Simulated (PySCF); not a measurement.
Gas-phase reaction: 2 CH₃OCH₃ = CH₃COOH + 2 CH₄

Method: PySCF energies plus ideal-gas RRHO corrections (1 bar). Table values come from the NASA 1993 polynomials. † marks an energy on the PBE0/def2-TZVP geometry and frequencies; other levels use their own. All species are closed-shell singlets. The harmonic model lacks anharmonicity and excited electronic states, which grow with temperature; levels with a mode under 35 cm⁻¹ are left out. Internal rotation in CH₃OCH₃, CH₃COOH is treated as a harmonic vibration of one conformer, which makes the entropy rough.

```
level               ΔH°(298 K), kJ  minus table  ΔG°(1800 K), kJ
------------------  --------------  -----------  ---------------
table                       -213.2            -           -436.0
HF/def2-TZVP†               -214.2         -1.0           -452.2
PBE/def2-TZVP†              -216.2         -3.0           -454.3
PBE0/def2-SVP†              -203.4          9.8           -441.5
PBE0/def2-TZVP              -206.5          6.7           -444.5
LDA/def2-TZVP†              -183.4         29.8           -421.5
ωB97X-V/def2-TZVP†          -199.7         13.5           -437.7
```
